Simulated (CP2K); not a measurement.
# C3H7F (2-fluoropropane) at BLYP-D3(BJ)/DZVP-MOLOPT-SR-GTH (core potential)

What is the vertical ionisation energy of C3H7F (2-fluoropropane) at BLYP-D3(BJ)/DZVP-MOLOPT-SR-GTH (core potential)? 

Program for the calculation: CP2K 2026.2.

1 further run of the same task is left out (set aside as unsound or not needed).

**1. Starting point**

C3H7F: 11 atoms, total charge 0, spin state singlet. SMILES: `CC(C)F`. Geometry: relaxed at PBE0-D4/def2-TZVP.

Bond lengths: C1–C2 1.508 Å, C2–C3 1.508 Å, C2–F4 1.396 Å, C1–H5 1.091 Å, C1–H6 1.092 Å, C1–H7 1.092 Å, C2–H8 1.096 Å, C3–H9 1.092 Å, C3–H10 1.091 Å, C3–H11 1.092 Å. Some angles: C1–C2–C3 113.9°, C1–C2–F4 108.3°, C3–C2–F4 108.3°, C1–C2–H8 110.1°, C3–C2–H8 110.1°, F4–C2–H8 105.9°, C2–C1–H5 110.6°, C2–C1–H6 110.3°, C2–C1–H7 110.4°, C2–C3–H9 110.4°.

**2. A single-point energy at BLYP-D3(BJ)/DZVP-MOLOPT-SR-GTH (core potential)**

run.inp reads:

```
&GLOBAL
   PROJECT run
   RUN_TYPE ENERGY
   PRINT_LEVEL MEDIUM
&END GLOBAL
&FORCE_EVAL
   METHOD QUICKSTEP
   &DFT
      BASIS_SET_FILE_NAME BASIS_MOLOPT
      POTENTIAL_FILE_NAME GTH_POTENTIALS
      &QS
         METHOD GPW
         EPS_DEFAULT 1.0E-10
      &END QS
      &MGRID
         CUTOFF 400
         REL_CUTOFF 50
         NGRIDS 4
      &END MGRID
      &POISSON
         PERIODIC NONE
         POISSON_SOLVER MULTIPOLE
      &END POISSON
      &SCF
         SCF_GUESS ATOMIC
         EPS_SCF 1.0E-06
         MAX_SCF 150
         ADDED_MOS 5
         &DIAGONALIZATION
            ALGORITHM STANDARD
         &END DIAGONALIZATION
         &MIXING
            METHOD DIRECT_P_MIXING
            ALPHA 0.4
         &END MIXING
      &END SCF
      &XC
         &XC_FUNCTIONAL BLYP
         &END XC_FUNCTIONAL
         &VDW_POTENTIAL
            POTENTIAL_TYPE PAIR_POTENTIAL
            &PAIR_POTENTIAL
               TYPE DFTD3(BJ)
               PARAMETER_FILE_NAME dftd3.dat
               REFERENCE_FUNCTIONAL BLYP
               R_CUTOFF 15
            &END PAIR_POTENTIAL
         &END VDW_POTENTIAL
      &END XC
      &PRINT
         &MOMENTS
            PERIODIC F
            REFERENCE COM
            MAX_MOMENT 1
         &END MOMENTS
         &MO ON
            ENERGIES T
            OCCUPATION_NUMBERS T
            NDIGITS 6
            &EACH
               QS_SCF 0
            &END EACH
            ADD_LAST NUMERIC
         &END MO
         &HIRSHFELD OFF
         &END HIRSHFELD
      &END PRINT
   &END DFT
   &SUBSYS
      &CELL
         ABC 10 10.6 10.1
         PERIODIC NONE
      &END CELL
      &COORD
         UNIT bohr
         C     -0.4431408     1.9749528    -1.3284775
         C     -0.9063126    -0.5793900    -0.1536347
         C      1.1837244    -1.4479082     1.5773544
         F     -1.1604808    -2.3477957    -2.0945724
         H     -1.9689056     2.4630690    -2.6267193
         H     -0.3412845     3.4281522     0.1341706
         H      1.3373592     1.9726851    -2.3734960
         H     -2.7147806    -0.5805239     0.8573687
         H      2.9829327    -1.4904270     0.5657840
         H      0.7885827    -3.3385791     2.2990408
         H      1.3658940    -0.1617606     3.1819208
      &END COORD
      &TOPOLOGY
         &CENTER_COORDINATES
         &END CENTER_COORDINATES
      &END TOPOLOGY
      &KIND C
         BASIS_SET DZVP-MOLOPT-SR-GTH-q4
         POTENTIAL GTH-BLYP-q4
      &END KIND
      &KIND F
         BASIS_SET DZVP-MOLOPT-SR-GTH-q7
         POTENTIAL GTH-BLYP-q7
      &END KIND
      &KIND H
         BASIS_SET DZVP-MOLOPT-SR-GTH-q1
         POTENTIAL GTH-BLYP-q1
      &END KIND
   &END SUBSYS
&END FORCE_EVAL
```

Run with:

```console
$ OMP_NUM_THREADS=1 cp2k.psmp -i run.inp > run.out 2>&1
```

The log of the run:

```text
CP2K| version string:                                       CP2K version 2026.2
[...]
 GLOBAL| Method name                                                        CP2K
[...]
 GLOBAL| Run type                                                         ENERGY
[...]
 DFT| Spin restricted Kohn-Sham (RKS) calculation                            RKS
 DFT| Multiplicity                                                             1
[...]
 DFT| Charge                                                                   0
[...]
 FUNCTIONAL| BECKE88:
 FUNCTIONAL| LYP:
[...]
 QS| Method:                                                                 GPW
[...]
 QS| Density cutoff [a.u.]:                                                200.0
[...]
 QS| Relative density cutoff [a.u.]:                                        25.0
[...]
                             - Atoms:                                         11
[...]
                             - Spherical basis functions:                     87
[...]
 Number of electrons:                                                         26
[...]
     1 P_Mix/Diag. 0.40E+00    0.8     0.91714515       -44.3430123111 -4.43E+01
[...]
    12 DIIS/Diag.  0.44E-05    0.8     0.00000097       -45.4163402885 -2.88E-10
  *** SCF run converged in    12 steps ***
[...]
  Overlap energy of the core charge distribution:               0.00000201973266
  Self energy of the core charge distribution:               -114.56636974925283
  Core Hamiltonian energy:                                     34.44660728336217
  Hartree energy:                                              47.09517445709417
  Exchange-correlation energy:                                -12.37890274296222
  Dispersion energy:                                           -0.01285155644822
  Total energy:                                               -45.41634028847427
[...]
                     Mulliken Population Analysis
 #  Atom  Element  Kind  Atomic population                           Net charge
       1     C        1          4.228465                             -0.228465
       2     C        1          3.843051                              0.156949
       3     C        1          4.228976                             -0.228976
       4     F        2          7.217791                             -0.217791
       5     H        3          0.925711                              0.074289
       6     H        3          0.927089                              0.072911
       7     H        3          0.927668                              0.072332
       8     H        3          0.921476                              0.078524
       9     H        3          0.927237                              0.072763
      10     H        3          0.925521                              0.074479
      11     H        3          0.927016                              0.072984
 # Total charge                             26.000000                 -0.000000
[...]
  Dipole moment [Debye]
    X=  0.3078450E+00 Y=  0.1293584E+01 Z=  0.1355875E+01  Total=      1.8990854
 ENERGY| Total FORCE_EVAL ( QS ) energy [hartree]            -45.416340288474274
[...]
```

It took 12 s on 1 thread of Arm Neoverse V2, shared host; peak memory 0.84 GiB.

**3. The doublet cation at the same level**

qs.inp reads:

```
&GLOBAL
    PROJECT_NAME qs
    RUN_TYPE ENERGY
    PRINT_LEVEL MEDIUM
&END

&FORCE_EVAL
    METHOD Quickstep
    &DFT
        BASIS_SET_FILE_NAME BASIS_MOLOPT
        POTENTIAL_FILE_NAME GTH_POTENTIALS
        CHARGE 1
        MULTIPLICITY 2
        SPIN_POLARIZED T
        &QS
            METHOD GPW
            EPS_DEFAULT 1.0E-10
        &END
        &MGRID
            CUTOFF 400
            REL_CUTOFF 50
            NGRIDS 4
        &END
        &POISSON
            PERIODIC NONE
            POISSON_SOLVER MULTIPOLE
        &END
        &SCF
            SCF_GUESS ATOMIC
            EPS_SCF 1.0E-06
            MAX_SCF 50
            &OT
                MINIMIZER DIIS
                PRECONDITIONER FULL_ALL
            &END
            &OUTER_SCF
                EPS_SCF 1.0E-06
                MAX_SCF 8
            &END
        &END
        &XC
            &XC_FUNCTIONAL BLYP
            &END
            &VDW_POTENTIAL
                POTENTIAL_TYPE PAIR_POTENTIAL
                &PAIR_POTENTIAL
                    TYPE DFTD3(BJ)
                    PARAMETER_FILE_NAME dftd3.dat
                    REFERENCE_FUNCTIONAL BLYP
                    R_CUTOFF 15
                &END
            &END
        &END
        &PRINT
            &MOMENTS
                PERIODIC F
                REFERENCE COM
                MAX_MOMENT 1
            &END
            &MO_CUBES
                NLUMO 5
                NHOMO -1
                WRITE_CUBE F
            &END
            &HIRSHFELD OFF
            &END
        &END
    &END
    &SUBSYS
        &CELL
            ABC 10 10.6 10.1
            PERIODIC NONE
        &END
        &COORD
            C      4.694550     6.321400     4.200100
            C      4.449450     4.969700     4.821800
            C      5.555450     4.510100     5.737800
            F      4.314950     4.033900     3.794700
            H      3.887150     6.579700     3.513100
            H      4.748450     7.090400     4.974100
            H      5.636750     6.320200     3.647100
            H      3.492450     4.969100     5.356800
            H      6.507550     4.487600     5.202500
            H      5.346350     3.509600     6.119700
            H      5.651850     5.190700     6.586900
        &END
        &KIND C
            BASIS_SET DZVP-MOLOPT-SR-GTH-q4
            POTENTIAL GTH-BLYP-q4
        &END
        &KIND F
            BASIS_SET DZVP-MOLOPT-SR-GTH-q7
            POTENTIAL GTH-BLYP-q7
        &END
        &KIND H
            BASIS_SET DZVP-MOLOPT-SR-GTH-q1
            POTENTIAL GTH-BLYP-q1
        &END
    &END
&END
```

Run with:

```console
$ OMP_NUM_THREADS=1 cp2k.psmp qs.inp > qs.out
```

The log of the run (excerpt; [...] marks lines left out):

```text
CP2K| version string:                                       CP2K version 2026.2
[...]
 GLOBAL| Method name                                                        CP2K
[...]
 GLOBAL| Run type                                                         ENERGY
[...]
 DFT| Spin unrestricted (spin-polarized) Kohn-Sham calculation               UKS
 DFT| Multiplicity                                                             2
[...]
 DFT| Charge                                                                   1
[...]
 FUNCTIONAL| BECKE88:
 FUNCTIONAL| LYP:
[...]
 QS| Method:                                                                 GPW
[...]
 QS| Density cutoff [a.u.]:                                                200.0
[...]
 QS| Relative density cutoff [a.u.]:                                        25.0
[...]
                             - Atoms:                                         11
[...]
                             - Spherical basis functions:                     87
[...]
 Number of electrons:                                                         13
[...]
     1 OT DIIS     0.15E+00    1.8     0.10888370       -41.5493393661 -4.15E+01
[...]
    37 OT DIIS     0.15E+00    1.7     0.00000079       -45.0121316814 -1.64E-09
  *** SCF run converged in    37 steps ***
[...]
  Overlap energy of the core charge distribution:               0.00000201973216
  Self energy of the core charge distribution:               -114.56636974925283
  Core Hamiltonian energy:                                     33.95533119078927
  Hartree energy:                                              47.59696623714593
  Exchange-correlation energy:                                -11.98520982343366
  Dispersion energy:                                           -0.01285155638843
  Total energy:                                               -45.01213168140757
[...]
                     Mulliken Population Analysis
 #  Atom  Element  Kind  Atomic population (alpha,beta) Net charge  Spin moment
       1     C        1         2.092884     1.989684    -0.082568     0.103200
       2     C        1         1.949777     1.810198     0.240025     0.139578
       3     C        1         2.100341     1.981199    -0.081540     0.119142
[...]
  Dipole moment [Debye]
    X=  0.3864171E+00 Y=  0.1912041E+01 Z=  0.2038471E+01  Total=      2.8214505
[...]
 HOMO - LUMO gap [eV] :    0.267384
 ENERGY| Total FORCE_EVAL ( QS ) energy [hartree]            -45.012131681407574
[...]
```

Run time: 2.5 min. Hardware: 1 thread of Arm Neoverse V2, shared host; peak memory 1.1 GiB.

**4. Outcome**

Level: BLYP-D3(BJ)/DZVP-MOLOPT-SR-GTH (core potential).

| quantity | value |
| --- | --- |
| singlet C3H7F: total energy | -45.41634 Eh |
| singlet C3H7F: dipole moment | 1.90 D |
| singlet C3H7F: HOMO energy | -7.37 eV |
| singlet C3H7F: LUMO energy | 2.47 eV |
| singlet C3H7F: HOMO–LUMO gap | 9.83 eV |
| singlet C3H7F: dispersion energy | -33.74 kJ/mol |
| doublet cation: total energy | -45.01213 Eh |
| doublet cation: HOMO energy (highest over α and β) | -14.78 eV |
| doublet cation: LUMO energy (lowest over α and β) | -14.51 eV |
| doublet cation: dispersion energy | -33.74 kJ/mol |
| doublet cation: ⟨S²⟩ | 0.752 |
| vertical ionisation energy (to the doublet cation) | 10.999 eV |

What this shows: The vertical ionisation energy comes to 11.00 eV (1061 kJ/mol). −ε(HOMO) before ionisation, 7.37 eV, is 3.63 eV below this ionisation energy.
